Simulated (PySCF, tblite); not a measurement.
# C₂H₆N₂O, a complex of two parts: infrared bands, NMR shifts, interaction energy, spin-spin couplings and core binding energies

Aim: the infrared bands, NMR shifts, interaction energy, spin-spin couplings and core binding energies of `NO` with `CC#N`.

Programs: tblite 0.8.0 and PySCF 2.14.0. All values are calculated, for the isolated system unless a continuum is named. Atoms count from 0, parts from 1.

## Step 1: Starting point

11 atoms, charge 0, multiplicity 1; geometry: rigid parts in contact. Parts: 1 = atoms 0–4, `NO`, charge 0; 2 = atoms 5–10, `CC#N`, charge 0.

## Step 2: Search for minima with GFN2-xTB

Job settings and geometry (Å):

```
{"job": {"kind": "dock", "xc": "GFN2-xTB", "basis": "xTB"}, "charge": 0, "multiplicity": 1, "parts": [{"atoms": "0-4", "charge": 0, "multiplicity": 1}, {"atoms": "5-10", "charge": 0, "multiplicity": 1}]}
O      0.865307    -0.210662     0.419087
N     -0.531536    -0.032586     0.327621
H      1.299312    -0.024750    -0.429609
H     -0.903865    -0.663050    -0.380530
H     -0.729217     0.931048     0.063431
C     -4.014587     1.350667    -2.681625
C     -2.735309     1.422736    -2.031560
N     -1.718176     1.477976    -1.513963
H     -3.883703     1.458082    -3.757857
H     -4.656461     2.150030    -2.312930
H     -4.475689     0.387225    -2.467174
```

With the program's defaults for keys left out, this is: GFN2-xTB search for minima from random contacts, gas phase.

Started as:

```bash
$ OMP_NUM_THREADS=1 python cluster_run.py task.json out
```

This one command runs all jobs of the session in turn.

The program printed:

```text
step      E/eV     max force
  0    -466.01686    0.377
  1    -466.02213    0.433
  2    -466.02808    1.590
  3    -466.04046    0.822
  4    -466.04627    0.398
  5    -466.05339    0.177
  6    -466.05965    0.287
  7    -466.06601    0.293
  8    -466.07296    0.189
  9    -466.07797    0.170
 10    -466.08072    0.139
 11    -466.08264    0.125
 12    -466.08483    0.141
 13    -466.08764    0.155
 14    -466.09045    0.121
 15    -466.09206    0.113
 16    -466.09278    0.090
 17    -466.09324    0.059
 18    -466.09367    0.047
 19    -466.09406    0.036
 20    -466.09432    0.037
 21    -466.09447    0.030
 22    -466.09457    0.021
 23    -466.09465    0.020
 24    -466.09471    0.025
 25    -466.09478    0.028
 26    -466.09487    0.032
 27    -466.09500    0.032
 28    -466.09518    0.039
 29    -466.09549    0.050
 30    -466.09609    0.077
 31    -466.09730    0.115
 32    -466.09903    0.150
 33    -466.10099    0.134
 34    -466.10291    0.112
 35    -466.10414    0.110
 36    -466.10489    0.144
 37    -466.10676    0.188
 38    -466.10853    0.167
 39    -466.11213    0.203
 40    -466.11703    0.287
 41    -466.12500    0.444
 42    -466.12614    0.739
 43    -466.12973    0.888
 44    -466.13880    0.573
 45    -466.14508    0.233
 46    -466.14843    0.401
 47    -466.15019    0.274
 48    -466.15308    0.124
 49    -466.15499    0.117
 50    -466.15700    0.095
 51    -466.15837    0.089
 52    -466.15921    0.094
 53    -466.16016    0.112
 54    -466.16190    0.141
 55    -466.16325    0.171
 56    -466.16466    0.147
 57    -466.16612    0.141
 58    -466.16788    0.148
 59    -466.17023    0.129
 60    -466.17225    0.277
 61    -466.17596    0.129
 62    -466.17822    0.146
 63    -466.17959    0.161
 64    -466.18026    0.095
 65    -466.18097    0.066
 66    -466.18158    0.083
 67    -466.18221    0.067
 68    -466.18281    0.116
 69    -466.18332    0.072
 70    -466.18374    0.084
 71    -466.18411    0.081
 72    -466.18456    0.064
 73    -466.18489    0.048
 74    -466.18521    0.062
 75    -466.18557    0.059
 76    -466.18605    0.052
 77    -466.18657    0.060
 78    -466.18714    0.073
 79    -466.18780    0.093
 80    -466.18869    0.095
 81    -466.18982    0.076
 82    -466.19073    0.059
 83    -466.19112    0.052
 84    -466.19126    0.020
 85    -466.19131    0.021
 86    -466.19132    0.017
 87    -466.19134    0.017
 88    -466.19136    0.018
 89    -466.19137    0.017
 90    -466.19139    0.017
 91    -466.19143    0.019
 92    -466.19149    0.024
 93    -466.19160    0.040
 94    -466.19186    0.061
 95    -466.19239    0.085
 96    -466.19314    0.142
 97    -466.19418    0.126
 98    -466.19588    0.107
 99    -466.19624    0.099
100    -466.19593    0.211
101    -466.19676    0.085
102    -466.19677    0.167
103    -466.19709    0.045
104    -466.19723    0.068
105    -466.19744    0.072
106    -466.19776    0.059
107    -466.19793    0.067
108    -466.19805    0.062
109    -466.19817    0.064
110    -466.19827    0.041
111    -466.19835    0.028
112    -466.19838    0.014

distinct minima (kcal/mol above the one taken): 0.00 0.67 1.50 1.95
by PBE0-D3(BJ)/def2-SVP single points: 0.00 0.94 2.53 3.05
binding energy -5.746 kcal/mol
```

Along the way:

```
step  energy from step 0 (eV)  largest force (eV/Å)
   0                   0.0000                0.3773
   4                  -0.0294                0.3982
   8                  -0.0561                0.1894
  12                  -0.0680                0.1414
  16                  -0.0759                0.0901
  20                  -0.0775                0.0372
  24                  -0.0779                0.0251
  28                  -0.0783                0.0394
  32                  -0.0822                0.1498
  36                  -0.0880                0.1443
  40                  -0.1002                0.2866
  44                  -0.1219                0.5728
  48                  -0.1362                0.1240
  52                  -0.1423                0.0943
  56                  -0.1478                0.1472
  60                  -0.1554                0.2774
  64                  -0.1634                0.0952
  68                  -0.1660                0.1157
  72                  -0.1677                0.0641
  76                  -0.1692                0.0517
  80                  -0.1718                0.0943
  84                  -0.1744                0.0196
  88                  -0.1745                0.0181
  92                  -0.1746                0.0239
  96                  -0.1763                0.1418
 100                  -0.1791                0.2121
 104                  -0.1804                0.0685
 108                  -0.1812                0.0619
 112                  -0.1815                0.0137
```

Close pairs (by a distance rule), those that changed most:

```
 bond  before (Å)  after (Å)  change (Å)
C5–C6       1.437      1.431      -0.005
O0–H2       0.971      0.976      +0.005
O0–N1       1.411      1.415      +0.004
N1–H4       1.019      1.020      +0.001
N1–H3       1.019      1.020      +0.001
C6–N7       1.143      1.143      +0.001
C5–H8       1.089      1.089      -0.000
C5–H9       1.089      1.090      +0.000
```

Contacts between the parts in the structure taken on (a selection, picked against the atoms' radii; other short pairs can be missing):

```
  atoms  distance (Å)  kind (by distance and angle)  angle (°)
H2···N7          1.97                 hydrogen bond        152
```

Minima and a leading contact of each: 0.00 kcal/mol, H2···N7 1.97 Å (hydrogen bond); 0.67 kcal/mol, H2···N7 2.21 Å (hydrogen bond); 1.50 kcal/mol, H9···N1 2.21 Å (weak hydrogen bond); 1.95 kcal/mol, H10···O0 2.24 Å (weak hydrogen bond).

## Step 3: Infrared spectrum: GFN2-xTB

Job settings and geometry (Å):

```
{"job": {"kind": "ir", "xc": "GFN2-xTB", "basis": "xTB"}, "charge": 0, "multiplicity": 1, "parts": [{"atoms": "0-4", "charge": 0, "multiplicity": 1}, {"atoms": "5-10", "charge": 0, "multiplicity": 1}]}
O      0.733372     0.333501    -0.325437
N      0.041827    -0.384994     0.678012
H      0.085547     0.715872    -0.946974
H     -0.522261    -1.102162     0.222076
H     -0.587409     0.261104     1.154419
C     -3.956027     1.499022    -2.822011
C     -2.728801     1.217233    -2.141502
N     -1.747960     0.994771    -1.597978
H     -3.760770     1.616439    -3.887224
H     -4.387036     2.419103    -2.428414
H     -4.654406     0.676827    -2.670076
```

With the program's defaults for keys left out, this is: GFN2-xTB harmonic vibrations, gas phase.

The program printed:

```text
mode    cm-1     km/mol
  1     -16.7      0.78
  2      22.6      0.11
  3      25.8      1.11
  4      63.6     15.97
  5     143.4    105.39
  6     159.5     12.05
  7     387.5      1.68
  8     387.8      3.43
  9     560.4    132.31
 10     993.3     92.61
 11     995.1     30.67
 12     995.7     20.71
 13    1006.4      0.11
 14    1133.9     69.62
 15    1234.5      0.32
 16    1325.2     61.70
 17    1367.9     28.84
 18    1417.6     12.30
 19    1417.9     12.79
 20    1531.0     40.05
 21    2424.5    249.57
 22    3018.0      2.99
 23    3019.7      3.03
 24    3021.7      1.66
 25    3287.0     15.11
 26    3323.1     16.96
 27    3332.7    199.32
```

The strongest bands and the atoms that carry them:

```
cm⁻¹  km/mol                               atoms
 143   105.4                    H4 42 %, H3 42 %
 560   132.3                             H2 88 %
 993    92.6  N1 35 %, O0 22 %, H4 11 %, H3 11 %
1134    69.6  H4 26 %, H3 26 %, O0 22 %, N1 20 %
2424   249.6                    C6 60 %, N7 39 %
3333   199.3                             H2 94 %
```

Strongest bands of the parts alone (cm⁻¹, km/mol): part 1: 420 (49), 973 (84), 1291 (56); part 2: 999 (18), 1368 (23), 2423 (197).

On forming the cluster at 298.15 K and 1 atm (harmonic, kcal/mol): zero-point energy +0.77, all enthalpy terms beyond the electronic energy +0.76, −TΔS +8.40. 1 imaginary mode is left out of these sums, so they are rough.

## Step 4: Nuclear shieldings: PBE0/pcSseg-1

The job, as its differences from that of step 3:

```diff
@@ -1,2 +1,2 @@
-{"job": {"kind": "ir", "xc": "GFN2-xTB", "basis": "xTB"}, "charge": 0, "multiplicity": 1, "parts": [{"atoms": "0-4", "charge": 0, "multiplicity": 1}, {"atoms": "5-10", "charge": 0, "multiplicity": 1}]}
+{"job": {"kind": "nmr", "xc": "PBE0", "basis": "pcSseg-1"}, "charge": 0, "multiplicity": 1, "parts": [{"atoms": "0-4", "charge": 0, "multiplicity": 1}, {"atoms": "5-10", "charge": 0, "multiplicity": 1}]}
 O      0.733372     0.333501    -0.325437
```

Level: GIAO PBE0/pcSseg-1 NMR shielding, non-relativistic, gas phase.

The program printed:

```text
coarse grid: 9104 points
cycle   1  E = -264.0163648379  dE =  4.046e-01  |g| = 6.427e-01  |ddm| = 2.779e+00
cycle   2  E = -263.8957507000  dE =  1.206e-01  |g| = 1.019e+00  |ddm| = 1.077e+00
cycle   3  E = -264.0919113089  dE = -1.962e-01  |g| = 2.166e-01  |ddm| = 6.983e-01
cycle   4  E = -264.1005746523  dE = -8.663e-03  |g| = 7.840e-02  |ddm| = 1.604e-01
cycle   5  E = -264.1017419231  dE = -1.167e-03  |g| = 1.675e-02  |ddm| = 4.802e-02
cycle   6  E = -264.1017910339  dE = -4.911e-05  |g| = 5.168e-03  |ddm| = 1.206e-02
cycle   7  E = -264.1017961222  dE = -5.088e-06  |g| = 9.097e-04  |ddm| = 3.666e-03
final grid: 87840 points
cycle   8  E = -264.1373147486  dE = -1.687e-05  |g| = 8.926e-03  |ddm| = 1.850e-02
cycle   9  E = -264.1372999300  dE =  1.482e-05  |g| = 1.276e-02  |ddm| = 1.184e-02
cycle  10  E = -264.1373301781  dE = -3.025e-05  |g| = 1.080e-03  |ddm| = 6.961e-03
cycle  11  E = -264.1373304105  dE = -2.324e-07  |g| = 1.141e-04  |ddm| = 6.800e-04
cycle  12  E = -264.1373304121  dE = -1.607e-09  |g| = 6.705e-05  |ddm| = 1.205e-04
cycle  13  E = -264.1373304129  dE = -8.093e-10  |g| = 3.006e-05  |ddm| = 5.240e-05
converged SCF energy = -264.1373304129

GIAO shielding tensors (ppm)
atom      isotropic    diamagn.    paramagn.     s11        s22        s33       span
  0 O      252.945     386.505    -133.560    212.639    228.020    318.176    105.538
  1 N      146.811     309.639    -162.828     76.724    110.813    252.895    176.171
  2 H       27.082      30.610      -3.528     16.286     24.053     40.908     24.622
  3 H       27.622      31.413      -3.791     23.322     25.350     34.194     10.872
  4 H       27.645      31.244      -3.599     23.424     25.218     34.295     10.870
  5 C      186.651     251.445     -64.794    179.653    179.886    200.414     20.760
  6 C       63.836     268.819    -204.983    -50.984    -47.371    289.862    340.845
  7 N      -13.647     343.368    -357.015   -179.606   -176.387    315.053    494.659
  8 H       29.627      25.580       4.046     24.857     27.501     36.522     11.665
  9 H       29.625      26.319       3.305     24.878     27.542     36.454     11.576
 10 H       29.660      27.811       1.848     24.886     27.640     36.453     11.567

== part 1 alone, relaxed ==
coarse grid: 4008 points
cycle   1  E = -131.4776692136  dE =  1.148e-01  |g| = 5.349e-01  |ddm| = 1.774e+00
cycle   2  E = -131.4478850431  dE =  2.978e-02  |g| = 6.879e-01  |ddm| = 7.052e-01
cycle   3  E = -131.5299548191  dE = -8.207e-02  |g| = 7.402e-02  |ddm| = 3.959e-01
cycle   4  E = -131.5307780520  dE = -8.232e-04  |g| = 2.614e-02  |ddm| = 4.547e-02
cycle   5  E = -131.5309058188  dE = -1.278e-04  |g| = 5.504e-03  |ddm| = 1.745e-02
cycle   6  E = -131.5309117449  dE = -5.926e-06  |g| = 1.821e-04  |ddm| = 3.386e-03
final grid: 38320 points
cycle   7  E = -131.5492242844  dE = -6.743e-06  |g| = 7.214e-03  |ddm| = 9.286e-03
cycle   8  E = -131.5492126679  dE =  1.162e-05  |g| = 1.082e-02  |ddm| = 8.735e-03
cycle   9  E = -131.5492337283  dE = -2.106e-05  |g| = 4.839e-04  |ddm| = 5.225e-03
cycle  10  E = -131.5492337689  dE = -4.055e-08  |g| = 1.186e-04  |ddm| = 3.388e-04
cycle  11  E = -131.5492337715  dE = -2.612e-09  |g| = 1.463e-05  |ddm| = 8.262e-05
cycle  12  E = -131.5492337715  dE = -5.346e-11  |g| = 2.934e-06  |ddm| = 1.855e-05
converged SCF energy = -131.5492337715

GIAO shielding tensors (ppm)
atom      isotropic    diamagn.    paramagn.     s11        s22        s33       span
  0 O      251.273     383.629    -132.356    214.220    226.723    312.875     98.655
  1 N      135.689     308.082    -172.393     44.862    106.684    255.522    210.660
  2 H       29.077      30.886      -1.809     20.344     27.417     39.469     19.125
  3 H       26.889      29.684      -2.796     22.067     24.818     33.781     11.714
  4 H       26.887      29.685      -2.797     22.063     24.817     33.782     11.720

== part 2 alone, relaxed ==
coarse grid: 5096 points
cycle   1  E = -132.5190158711  dE =  2.818e-01  |g| = 4.011e-01  |ddm| = 2.136e+00
cycle   2  E = -132.3928662104  dE =  1.261e-01  |g| = 8.653e-01  |ddm| = 1.013e+00
cycle   3  E = -132.5592040186  dE = -1.663e-01  |g| = 7.308e-02  |ddm| = 6.487e-01
cycle   4  E = -132.5604292229  dE = -1.225e-03  |g| = 2.292e-02  |ddm| = 6.605e-02
cycle   5  E = -132.5605506506  dE = -1.214e-04  |g| = 3.750e-03  |ddm| = 1.823e-02
cycle   6  E = -132.5605539029  dE = -3.252e-06  |g| = 7.323e-04  |ddm| = 3.120e-03
final grid: 49528 points
cycle   7  E = -132.5768134204  dE = -1.147e-05  |g| = 4.634e-03  |ddm| = 1.365e-02
cycle   8  E = -132.5768138290  dE = -4.086e-07  |g| = 4.504e-03  |ddm| = 6.384e-03
cycle   9  E = -132.5768186895  dE = -4.861e-06  |g| = 4.369e-04  |ddm| = 2.908e-03
cycle  10  E = -132.5768187241  dE = -3.455e-08  |g| = 2.070e-04  |ddm| = 4.185e-04
cycle  11  E = -132.5768187325  dE = -8.460e-09  |g| = 4.488e-05  |ddm| = 1.364e-04
cycle  12  E = -132.5768187330  dE = -4.715e-10  |g| = 4.005e-06  |ddm| = 2.991e-05
converged SCF energy = -132.5768187330

GIAO shielding tensors (ppm)
atom      isotropic    diamagn.    paramagn.     s11        s22        s33       span
  0 C      186.240     249.544     -63.304    179.793    179.895    199.032     19.239
  1 C       66.769     260.824    -194.055    -45.953    -45.941    292.200    338.152
  2 N      -31.968     339.800    -371.768   -203.627   -203.445    311.168    514.796
  3 H       29.793      28.296       1.497     25.204     27.733     36.441     11.238
  4 H       29.793      28.295       1.498     25.202     27.735     36.442     11.240
  5 H       29.789      28.304       1.486     25.192     27.745     36.431     11.239
```

Run time: 32 s. Hardware: 1 thread of Intel Xeon at 2.50GHz, shared host; peak memory 0.51 GiB.

Shifts follow as δ = σ(reference) − σ, with reference shieldings (ppm) from runs at the same level and on the same kind of geometry: $^{1}$H TMS 31.72, $^{13}$C TMS 186.9, $^{15}$N NH3 267.7, $^{17}$O H2O 336.1. The references are single molecules in the gas phase, so shifts against H2O, NH3, PH3, H3PO4 or CFCl3 are not on the usual liquid scales and can be off by tens of ppm.

```
atoms                         environment  σ (ppm)  δ (ppm)
   C6               carbon bonded to C, N     63.8    123.1
   C5             carbon bonded to C, 3 H    186.7      0.3
   H2   hydrogen on an oxygen bonded to N    27.08     4.63
   H3  hydrogen on a nitrogen bonded to O    27.62     4.09
   H4  hydrogen on a nitrogen bonded to O    27.65     4.07
   H9    hydrogen on a carbon bonded to C    29.62     2.09
   H8    hydrogen on a carbon bonded to C    29.63     2.09
  H10    hydrogen on a carbon bonded to C    29.66     2.06
   O0               oxygen bonded to N, H    252.9     83.1
   N7                nitrogen bonded to C    -13.6    281.4
   N1           nitrogen bonded to O, 2 H    146.8    120.9
```

Charges from the same density, by scheme (e):

```
atoms  Mulliken    IAO  Hirshfeld  ESP fit
   O0     -0.40  -0.48      -0.23    -0.39
   N1     -0.19  -0.38      -0.19    -0.68
   C5     -0.24  -0.47      -0.07    -0.55
   C6      0.07   0.18       0.11     0.46
   N7     -0.34  -0.25      -0.16    -0.47
```

Mayer bond orders: O0–N1 0.94, C5–C6 1.05, C6–N7 2.97.

Against the parts alone, each relaxed by itself:

```
atom  σ alone (ppm)  σ in the cluster  shift on binding (ppm)
  N7         -31.97            -13.65                  -18.32
  N1         135.69            146.81                  -11.12
  C6          66.77             63.84                   +2.93
  O0         251.27            252.95                   -1.67
  C5         186.24            186.65                   -0.41
  H2          29.08             27.08                   +1.99
  H4          26.89             27.65                   -0.76
  H3          26.89             27.62                   -0.73
  H9          29.79             29.62                   +0.17
```

(Continued in part 2 of 4.)
